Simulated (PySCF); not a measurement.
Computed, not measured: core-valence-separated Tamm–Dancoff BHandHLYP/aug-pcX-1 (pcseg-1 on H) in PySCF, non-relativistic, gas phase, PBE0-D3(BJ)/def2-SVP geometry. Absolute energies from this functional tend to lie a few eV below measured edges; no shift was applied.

Main lines of an unknown, eV (oscillator strength): C K: 283.0 (0.079), 285.4 (0.009), 286.2 (0.045), 286.4 (0.009), 286.8 (0.027); O K: 528.4 (0.052), 533.2 (0.007), 534.3 (0.018), 534.8 (0.008). Listed: the first five lines at most of each edge with a tenth or more of its strongest line's intensity; roots within 0.03 eV on the same or equivalent atoms are summed. Only the lowest roots were sought, and the top ones are left out.

Question: Which candidate gives them?
A. 1,3-dioxane, `C1COCOC1`
B. isopropyl formate, `CC(C)OC=O`
C. ethoxyacetaldehyde, `CCOCC=O`

Answer: C. 

- `CCOCC=O`: C K: 283.0 (0.079), 285.4 (0.009), 286.2 (0.045), 286.4 (0.009), 286.8 (0.027); O K: 528.4 (0.052), 533.2 (0.007), 534.3 (0.018), 534.8 (0.008). First C line listed at 283.0 eV, hole on the aldehyde carbon (1s→π*); first O line listed at 528.4 eV, hole on the aldehyde oxygen (1s→π*).
- `CC(C)OC=O`: C K: 285.0 (0.086), 285.5 (0.010), 285.5 (0.012), 286.1 (0.027), 286.2 (0.030); O K: 529.4 (0.046), 532.8 (0.023), 535.0 (0.026), 535.2 (0.005), 535.3 (0.011). First C line listed at 285.0 eV, hole on the ester carbonyl carbon (1s→π*); first O line listed at 529.4 eV, hole on the ester carbonyl oxygen (1s→π*).
- `C1COCOC1`: C K: 285.6 (0.018), 286.1 (0.024), 286.9 (0.057), 287.4 (0.066), 287.6 (0.049); O K: 534.0 (0.008), 534.1 (0.026), 534.5 (0.011), 534.7 (0.016), 534.8 (0.007). First C line listed at 285.6 eV, hole on the ring CH2 carbon; first O line listed at 534.0 eV, hole on the cyclic ether oxygen.

One conformer each; other structures than these candidates weren't tested.

Conformer computed: `[CH3:1][CH2:2][O:3][CH2:4][CH:5]=[O:6]`: C1–C2–O3–C4 178°, C2–O3–C4–C5 -77°, O3–C4–C5–O6 163°.

Run times: 3 timed runs behind this (inputs of 14 atoms) needed 18 to 45 s of wall time each, on one thread of Intel Xeon at 2.6 GHz (where recorded). Some hosts were shared with other jobs.
